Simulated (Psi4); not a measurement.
# BP86/def2-TZVP (sweep point 8) run of NH3 (ammonia)

What is the vertical electron affinity of NH3 (ammonia) at BP86/def2-TZVP (sweep point 8)? 

Program for the calculation: Psi4 1.11.

4 further runs of the same task are left out: 4 set aside as unsound or not needed.

### Step 1. The structure to begin with

NH3 has 4 atoms, charge 0, and is taken as a singlet. As SMILES, `N`. The shape is that of a PBE0-D4/def2-TZVP optimisation.

Bond lengths: N1–H2 1.013 Å, N1–H3 1.013 Å, N1–H4 1.013 Å. Angles: H2–N1–H3 107.1°, H2–N1–H4 107.1°, H3–N1–H4 107.1°.

### Step 2. The energy at BP86/def2-TZVP (sweep point 8)

Input file job.py:

```python
import psi4

psi4.set_memory('1600 MB')
psi4.set_num_threads(1)
psi4.core.set_output_file('psi4.out', False)

geom = psi4.geometry("""
0 1
N     -0.069910     0.249470     0.110930
H      0.490470    -0.301820     0.749180
H     -0.887480    -0.301940    -0.118910
H      0.466920     0.354280    -0.741200
symmetry c1
""")

psi4.set_options({
    'puream': True,
    'scf_type': 'pk',
    'dft_radial_points': 250,
    'dft_spherical_points': 1202,
})

e_tot = psi4.energy("bp86/def2-TZVP", molecule=geom)
print('E =', round(e_tot, 9))
for k, v in sorted(psi4.core.scalar_variables().items()):
    print(f'{k:45s} {v:18.10f}')
```

Run with:

```bash
python job.py
```

psi4.out, shortened:

```text
[...]
  Running in c1 symmetry.
[...]
  Nuclear repulsion =   11.949539011427511
[...]
  Multiplicity = 1
[...]
  Nalpha       = 5
  Nbeta        = 5
[...]
    Number of basis functions: 49
[...]
   @RKS iter   1:   -56.24783347599031   -4.03969e-02   1.88210e-02 DIIS/ADIIS
[...]
   @RKS iter   7:   -56.58366673755385   -1.64588e-08   3.71721e-07 DIIS
[...]
    Orbital Energies [Eh]
    ---------------------
    Doubly Occupied:
       1A    -13.973467     2A     -0.778456     3A     -0.416305
       4A     -0.416300     5A     -0.223246
[...]
  @RKS Final Energy:   -56.58366673755385
   => Energetics <=
    Nuclear Repulsion Energy =             11.9495390114275111
    One-Electron Energy =                 -99.6900744877836331
    Two-Electron Energy =                  39.1898673292280364
    DFT Exchange-Correlation Energy =      -8.0329985904257697
    Empirical Dispersion Energy =           0.0000000000000000
    VV10 Nonlocal Energy =                  0.0000000000000000
    Total Energy =                        -56.5836667375538482
[...]
 Multipole Moments:
 ------------------------------------------------------------------------------------
     Multipole            Electronic (a.u.)      Nuclear  (a.u.)        Total (a.u.)
 ------------------------------------------------------------------------------------
 L = 1.  Multiply by 2.5417464519 to convert [e a0] to [Debye]
 Dipole X            :         -0.0523595            0.2156503            0.1632907
 Dipole Y            :          0.1868248           -0.7695439           -0.5827191
 Dipole Z            :          0.0830738           -0.3421840           -0.2591102
 Magnitude           :                                                    0.6583035
[...]
```

On the terminal:

```text
E = -56.583666738
CURRENT ENERGY                                    -56.5836667376
CURRENT REFERENCE ENERGY                          -56.5836667376
DD SOLVATION ENERGY                                 0.0000000000
DFT FUNCTIONAL TOTAL ENERGY                       -56.5836667376
DFT TOTAL ENERGY                                  -56.5836667376
DFT VV10 ENERGY                                     0.0000000000
DFT XC ENERGY                                      -8.0329985904
GRID ELECTRONS ALPHA                                5.0000000000
GRID ELECTRONS BETA                                 5.0000000000
GRID ELECTRONS TOTAL                               10.0000000001
NUCLEAR REPULSION ENERGY                           11.9495390114
ONE-ELECTRON ENERGY                               -99.6900744878
PCM POLARIZATION ENERGY                             0.0000000000
PE ENERGY                                           0.0000000000
SCF ITERATION ENERGY                              -56.5836667376
SCF ITERATIONS                                      7.0000000000
SCF TOTAL ENERGY                                  -56.5836667376
TWO-ELECTRON ENERGY                                39.1898673292
XC GRID RADIAL POINTS                             250.0000000000
XC GRID SPHERICAL POINTS                         1202.0000000000
XC GRID TOTAL POINTS                          1152427.0000000000
```

It took 21 s on 1 thread of Intel Xeon at 2.70GHz, shared host; peak memory 1.1 GiB.

### Step 3. The doublet anion

Input file job.py:

```python
import psi4

psi4.set_memory('1600 MB')
psi4.set_num_threads(1)
psi4.core.set_output_file('output.dat', False)

molecule = psi4.geometry("""
-1 2
N     -0.069910     0.249470     0.110930
H      0.490470    -0.301820     0.749180
H     -0.887480    -0.301940    -0.118910
H      0.466920     0.354280    -0.741200
symmetry c1
""")

options = {'reference': 'uks', 'puream': True, 'scf_type': 'pk', 'dft_radial_points': 250, 'dft_spherical_points': 1202, 'maxiter': 100}
psi4.set_options(options)

e_tot, wfn = psi4.energy("bp86/def2-TZVP", molecule=molecule, return_wfn=True)
print(f'bp86/def2-TZVP energy: {e_tot:.10f} Eh')
```

Run with:

```bash
python job.py
```

output.dat, shortened:

```text
[...]
  Running in c1 symmetry.
[...]
  Nuclear repulsion =   11.949539011427511
[...]
  Multiplicity = 2
[...]
  Nalpha       = 6
  Nbeta        = 5
[...]
    Number of basis functions: 49
[...]
   @UKS iter   1:   -56.02944177333108    1.77995e-01   2.11119e-02 ADIIS/DIIS
[...]
   @UKS iter   8:   -56.49551904356299   -1.18141e-08   3.29063e-07 DIIS
[...]
   @S^2 Observed:                7.508171113E-01
[...]
    Orbital Energies [Eh]
    ---------------------
    Alpha Occupied:
       1A    -13.719215     2A     -0.531419     3A     -0.172986
       4A     -0.172982     5A      0.009475     6A      0.174918
    Alpha Virtual:
       7A      0.253397     8A      0.253399     9A      0.475121
      10A      0.475124    11A      0.520916    12A      0.620849
      13A      0.680561    14A      0.684354    15A      0.684356
      16A      1.091610    17A      1.091614    18A      1.319640
      19A      1.411378    20A      1.411380    21A      1.782580
      22A      1.897764    23A      1.897770    24A      1.944609
      25A      2.114334    26A      2.176975    27A      2.176976
[...]
  @UKS Final Energy:   -56.49551904356299
   => Energetics <=
    Nuclear Repulsion Energy =             11.9495390114275111
    One-Electron Energy =                -102.0398234410432678
    Two-Electron Energy =                  41.7941995447031758
    DFT Exchange-Correlation Energy =      -8.1994341586503978
    Empirical Dispersion Energy =           0.0000000000000000
    VV10 Nonlocal Energy =                  0.0000000000000000
    Total Energy =                        -56.4955190435629859
[...]
 Multipole Moments:
 ------------------------------------------------------------------------------------
     Multipole            Electronic (a.u.)      Nuclear  (a.u.)        Total (a.u.)
 ------------------------------------------------------------------------------------
 L = 1.  Multiply by 2.5417464519 to convert [e a0] to [Debye]
 Dipole X            :         -0.2727892            0.2156503           -0.0571390
 Dipole Y            :          0.9734665           -0.7695439            0.2039226
 Dipole Z            :          0.4328483           -0.3421840            0.0906643
 Magnitude           :                                                    0.2303678
[...]
```

Standard output:

```text
bp86/def2-TZVP energy: -56.4955190436 Eh
```

Wall time 32 s (1 thread of Intel Xeon at 2.70GHz, shared host); peak memory 1.1 GiB.

### Step 4. Results

Level: BP86/def2-TZVP (sweep point 8).

| quantity | value |
| --- | --- |
| singlet NH3: total energy | -56.58367 Eh |
| singlet NH3: dipole moment | 1.67 D |
| singlet NH3: HOMO energy | -6.07 eV |
| singlet NH3: LUMO energy | 0.36 eV |
| singlet NH3: HOMO–LUMO gap | 6.43 eV |
| doublet anion: total energy | -56.49552 Eh |
| doublet anion: HOMO energy (highest over α and β) | 4.76 eV |
| doublet anion: LUMO energy (lowest over α and β) | 5.69 eV |
| doublet anion: ⟨S²⟩ | 0.751 |
| vertical electron affinity (to the doublet anion) | -2.399 eV |

The anion lies 2.40 eV (55 kcal/mol) above the neutral: the electron isn't bound at this level, and such a value depends on the basis. Without diffuse functions anions come out too high. 
